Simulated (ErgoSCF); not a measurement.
# One shape, several levels: CPO− (SMILES [O-]C#P)

Aim: a comparison of 6 runs (HF/STO-3G, HF/3-21G, HF/cc-pVTZ, B3LYP/6-31G*, PBE0/def2-SVP, PBE0/pcseg-1) of CPO−. 

Program for the calculation: ErgoSCF 3.8.

3 further runs of the same task are left out: 3 set aside as unsound or not needed.

### 1 The system as given

CPO−: 3 atoms, total charge -1, spin state singlet. SMILES: `[O-]C#P`. The coordinates come from a GFN2-xTB relaxation.

Bond lengths: O1–C2 1.191 Å, C2–P3 1.580 Å. Angles: O1–C2–P3 179.9°.

### 2 A single-point energy at HF/STO-3G (run 1)

Contents of input.xyz:

```xyz
3

O      0.777240     0.927660     0.529290
C      0.076510     0.090600     0.052160
P     -0.853750    -1.018250    -0.581450
```

Contents of ergo.in:

```
set_nthreads("env")
scf.max_number_of_iterations = 120
scf.use_diagonalization = 1
scf.output_mulliken_pop = 1
tmpdir = "."
basis = "STO-3G"
charge = -1
molecule "input.xyz"
run "HF"
```

The basis set STO-3G is read from a file made from the Basis Set Exchange's data (not shown).

Run with:

```sh
$ ergo ergo.in
```

Standard output:

```text
[...]
INSC SCF_general constructor, number of basis functions: 19
[...]
INSC Energy   1 =       -409.54552788660
[...]
INDE E_LUMO =          0.66342453898
[...]
INSC Energy  16 =       -447.92111656721  ( diff     -0.000000000006253 )
[...]
RESC CONVERGED after  16 iterations.
RESC FINAL ENERGY:       -447.92111656721
[...]
INSC SCF: dipole_moment_x [atomic units] =       0.39402777
INSC SCF: dipole_moment_y [atomic units] =       0.46940054
INSC SCF: dipole_moment_z [atomic units] =       0.26839782
[...]
```

Wall time 0.78 s (1 thread of Intel Xeon 6975P-C (Granite Rapids), shared host); peak memory 0.26 GiB.

### 3 A single-point energy at HF/3-21G (run 2)

Contents of run.inp:

```
# single point, COP
set_nthreads(1)
molecule_inline Angstrom
O  0.777240 0.927660 0.529290
C  0.076510 0.090600 0.052160
P  -0.853750 -1.018250 -0.581450
EOF
tmpdir = "."
charge = -1
basis = "3-21G"
scf.max_number_of_iterations = 120
scf.output_mulliken_pop = 1
scf.use_diagonalization = 1
run "HF"
```

The basis set 3-21G is read from a file made from the Basis Set Exchange's data (not shown).

Run with:

```sh
$ ergo run.inp
```

Standard output:

```text
[...]
INSC SCF_general constructor, number of basis functions: 31
[...]
INSC Energy   1 =       -303.74789689512
[...]
INDE E_LUMO =          0.39365752371
[...]
INSC Energy  19 =       -451.09503012404  ( diff     -0.000000000004661 )
[...]
RESC CONVERGED after  19 iterations.
RESC FINAL ENERGY:       -451.09503012404
[...]
INSC SCF: dipole_moment_x [atomic units] =       0.70828758
INSC SCF: dipole_moment_y [atomic units] =       0.84415806
INSC SCF: dipole_moment_z [atomic units] =       0.48243018
[...]
```

It took 1.1 s on 1 thread of Intel Xeon 6975P-C (Granite Rapids), shared host; peak memory 0.26 GiB.

Runs 3 to 5 aren't shown in full; the table further down has their settings and results.

### 4 A single-point energy at PBE0/pcseg-1 (run 6)

Contents of job.ego:

```
set_nthreads("env")
molecule_inline
O      1.46877073     1.75302334     1.00021314
C      0.14458295     0.17120919     0.09856811
P     -1.61335368    -1.92421363    -1.09878126
EOF
charge = -1
XC.angint = 41
XC.radint = 1e-11
tmpdir = "."
scf.use_diagonalization = 1
basis = "pcseg-1"
scf.max_number_of_iterations = 120
scf.output_mulliken_pop = 1
XC.sparse_mode = 0
run "PBE0"
```

The basis set pcseg-1 is read from a file made from the Basis Set Exchange's data (not shown).

Run with:

```sh
$ ergo job.ego
```

Standard output:

```text
[...]
INDF Weighted mixed functional:
[...]
INSC Energy   1 =       -231.83264355698
[...]
INDE E_LUMO =          0.22752364316
[...]
INSC Energy  23 =       -454.42440219541  ( diff     -0.000000000001819 )
[...]
RESC CONVERGED after  23 iterations.
RESC FINAL ENERGY:       -454.42440219541
[...]
INSC SCF: dipole_moment_x [atomic units] =       0.61267680
INSC SCF: dipole_moment_y [atomic units] =       0.73062691
INSC SCF: dipole_moment_z [atomic units] =       0.41727361
[...]
```

It took 12 s on 1 thread of Intel Xeon 6975P-C (Granite Rapids), shared host; peak memory 0.26 GiB.

### 5 The series

```tsv
run	level	integration grid	radint	energy (Eh)	wall time
1	HF/STO-3G	–	–	-447.921117	0.78 s
2	HF/3-21G	–	–	-451.095030	1.1 s
3	HF/cc-pVTZ	–	–	-453.527811	2.9 min
4	B3LYP/6-31G* (spherical functions)	Turbo	1e-11	-454.700396	15 s
5	PBE0/def2-SVP	Turbo	1e-11	-454.257713	11 s
6	PBE0/pcseg-1	Turbo	1e-11	-454.424402	12 s
```

### 6 What came out

| quantity | value |
| --- | --- |
| run 6: total energy | -454.42440 Eh |

What this shows: Totals of different functionals can't be ranked against each other. In run 1 the basis is minimal, so the values are rough. All runs together took 3.6 min, the longest 2.9 min.
